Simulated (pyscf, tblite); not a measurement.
## Routes from `[SiH2]` [singlet] + `[CH4]`

Candidate steps break at most two bonds and form at most two. Each was searched with GFN2-xTB (tblite) first. Optimised with ωB97X-D3(BJ)/def2-SVP in PySCF. Energies: ωB97M-D3(BJ)/def2-TZVP, kcal/mol, from the separated reactants, singlet surface; ΔG‡ with ideal gas, 1 atm, RRHO with modes under 100 cm⁻¹ raised to 100, one conformer, R ln 2 for chiral ones without a mode under 150 cm⁻¹.

```csv
products,type,ΔE‡,ΔE,ΔG‡ 298 K,ΔG‡ 900 K,ν‡ (cm⁻¹)
H₃C–SiH₃,insertion,20.4,-53.4,28.9,46.2,1346i
H₂C=SiH₂ + H₂,concerted two-bond exchange,54.6,+6.3,61.5,79.8,1225i
```

Row 1: On the reactant side the descent ends in a complex, 4.3 kcal/mol under the separated species and 22.8 kcal/mol under the saddle at ωB97X-D3(BJ)/def2-TZVP. Row 2: On the reactant side the descent ends in a complex, 4.5 kcal/mol under the separated species and 58.1 kcal/mol under the saddle at ωB97X-D3(BJ)/def2-TZVP. 

Candidates for which no direct saddle was found, with how the search ended (this doesn't prove that none exists):
- SiH₄ + CH₂: saddle found joins the same species on both sides

Plain bond fissions and candidates not yet searched are not listed, and one of them may be faster. Each barrier is that of the saddle found; lower ones may exist.
